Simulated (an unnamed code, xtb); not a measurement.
One start relaxed at several levels (xtb for GFN2-xTB, else the unnamed code in def2-TZVP; correlated levels with the program's default frozen cores; the unnamed code runs restricted): AlH3 (intended: SMILES [AlH3]), every atom displaced at random, sigma 0.40 A.

```xyz
4

Al    -0.0958     0.5049     0.5002
H      1.1326     0.6960     0.1837
H     -1.2798    -0.3552     0.4149
H      0.2430    -0.8457    -1.0989
```
Charge 0, spin multiplicity 1.

Bonds are judged by distance (1.2 times the sum of covalent radii, 1.32 for bridging hydrogen, 1.5 where pieces are held stiffly; atoms across a flat four-ring of two O, N, S or halogen bridges, and doubly bridged s-block atoms, are not joined).

| level | first stationary point | lowering from it (kcal/mol) | final structure | point group | Al–H bonds (Å) | lowest mode (cm⁻¹) | rough cost (core-s, shared machine) |
|---|---|---|---|---|---|---|---|
| GFN2-xTB | minimum | 0.0 | same bonds | D3h | 1.553 | 765 | - |
| HF | minimum | 0.0 | same bonds | D3h | 1.578 | 756 | 6 |
| MP2 | minimum | 0.0 | same bonds | D3h | 1.577 | 734 | 20 |
| CCSD(T) | minimum | 0.0 | same bonds | D3h | 1.581 | 718 | 40 |
